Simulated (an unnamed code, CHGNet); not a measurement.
# Antifluorite Na2Se: enthalpy of formation by level of theory

No measured value is used here.

| level (code) | value (eV/atom) |
|---|---|
| CHGNet-r²SCAN | -1.247 |
| LDA (unnamed code) | -1.076 |
| PBE (unnamed code) | -1.073 |
| PBEsol (unnamed code) | -1.044 |
| revPBE (unnamed code) | -1.050 |
| RPBE (unnamed code) | -1.044 |
| PBE-D4 (unnamed code) | -1.025 |
| PBEsol-D3(BJ) (unnamed code) | -1.070 |
| r²SCAN (unnamed code) | -1.265 |
| r²SCAN-D4 (unnamed code) | -1.255 |
| B3LYP (VWN-RPA form) (unnamed code) | -1.312 |
| Hartree–Fock (unnamed code) | -1.537 |

PBE, revPBE, RPBE, r²SCAN, Hartree–Fock: an element that serves as reference has a cell well above its measured volume. Each level is taken at its own relaxed cell. Cutoffs and k meshes differ between the levels. The unnamed code's density-functional and Hartree–Fock values are scalar-relativistic unless marked +SOC, with PAW data made under PBE.

Machine-learned potentials (CHGNet-r²SCAN) are trained on DFT data: a solid inside that data is no test of them.

The unnamed code is a first-principles code.
